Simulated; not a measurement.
Harmonic frequencies (cm⁻¹) at PBE0-D4/def2-TZVP from the program: 41, 130, 164, 235, 320, 392, 516, 789, 950, 999, 1050, 1120, 1175, 1212, 1223, 1278, 1310, 1401, 1424, 1472, 1483, 1502, 1508, 1824, 3019, 3031, 3046, 3094, 3137, 3157.

Each molecule was computed in one conformer, which needn't be the lowest.

Problem. Which molecule is it?
A. `C=CCC`
B. `COCOC=O`
C. `COC(=O)OC`
D. `CCCC#N`

Solution. B.

Wall-clock times of runs on species here: PBE0-D4/def2-TZVP vibrational analysis (4 runs), 91 s to 3.2 min each. They ran on 2 to 4 threads of AMD EPYC 9R45 or Arm Neoverse V1 (where recorded). Some shared hosts; development build.
